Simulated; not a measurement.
The input, for the program:

```yaml
crystal:
  periodic: [false, false, false]
  atoms:
    - {symbol: Al, position_ang: [0.000000, 0.000000, -1.630567]}
    - {symbol: N, position_ang: [0.000000, 0.000000, 0.227233]}
    - {symbol: C, position_ang: [0.000000, 0.000000, 1.403333]}
basis:
  gaussian: {orbitals: cc-pVDZ}
total_charge: 1
magnetization: {spin_polarized: false, initial_magnetization: 1}
correlation: {method: ccsdt_q, electrons: outside_noble_gas}
```

```sh
$ dft run in.yaml --threads 2 --pin off --events-out ev --progress --plain --max-ram 24576MiB --backend cuda --devices 0, --max-vram 18GiB
```

Output:

```
842 factors; integrals over basis functions are off by at most 2.2e-7 eV
mean field evaluation 1: about -9080.4151 eV, gradient 4.8e1 eV
mean field evaluation 2: about -9080.4178 eV, gradient 4.8e1 eV
mean field evaluation 4: about -9086.4821 eV, gradient 4.5e0 eV
mean field evaluation 8: about -9086.6867 eV, gradient 1.2e-1 eV
mean field evaluation 16: about -9086.6615 eV, gradient 1.4e0 eV
mean field evaluation 32: about -9083.8906 eV, gradient 7.8e-2 eV
mean field evaluation 64: about -9083.8861 eV, gradient 9.4e-1 eV
mean field evaluation 96: about -9083.5904 eV, gradient 1.2e1 eV
mean field evaluation 128: about -9081.4001 eV, gradient 2.9e0 eV
mean field evaluation 160: about -9081.4813 eV, gradient 5.0e-3 eV
...
cycle  15  -8.32721329 eV  change    1.3e-4 eV  update   5.0e-5
cycle  16  -8.32723648 eV  change   -2.3e-5 eV  update   3.0e-5
cycle  17  -8.32726603 eV  change   -3.0e-5 eV  update   1.8e-5
cycle  18  -8.32726632 eV  change   -2.9e-7 eV  update   8.0e-6
cycle  19  -8.32727062 eV  change   -4.3e-6 eV  update   4.7e-6
cycle  20  -8.32726955 eV  change    1.1e-6 eV  update   2.6e-6
cycle  21  -8.32726878 eV  change    7.8e-7 eV  update   1.3e-6
cycle  22  -8.32726766 eV  change    1.1e-6 eV  update   7.4e-7
cycle  23  -8.32726719 eV  change    4.7e-7 eV  update   5.3e-7
cycle  24  -8.32726674 eV  change    4.5e-7 eV  update   3.0e-7
perturbative correction -0.04015985 eV, -0.0014758474 hartree
Total energy: -9095.05419540 eV, -334.2370768319 hartree
```

Ran on 2 threads of AMD EPYC 7R13 with a shared H100 80 GB, shared host: 25 s wall, 0.83 GiB peak host memory.
